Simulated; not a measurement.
Smallest direct gap on the k points sampled of rutile GeO2 at several levels of theory

No measured value is used here.

| level (code) | value (eV) |
|---|---|
| LDA+SOC | 1.81 |
| BLYP | 1.94 |
| PBE+SOC | 1.91 |
| PBEsol+SOC | 1.85 |
| RPBE | 1.99 |
| r²SCAN+SOC | 2.63 |
| B3LYP (VWN-RPA form) | 4.07 |
| HSE06+SOC | 3.86 |
| PBE0 | 4.59 |
| r²SCAN0 | 5.11 |
| G0W0@PBE | 4.07 |

Computed values are for a static lattice. Levels without +SOC have no spin–orbit coupling; where heavier elements are present it shifts gaps, mostly down, and can invert bands.  G0W0@PBE: filled d or f shells below the valence bands can shift G0W0 gaps through exchange with them, which wasn't tested here. Density-functional values are at a measured cell (atoms relaxed with PBEsol), and the G0W0 value is at a slightly different published cell and atomic positions. Cutoffs and k meshes differ between the levels. The program's density-functional and Hartree–Fock values are scalar-relativistic unless marked +SOC, with PAW data made under PBE.

The program is a code for electronic structure.
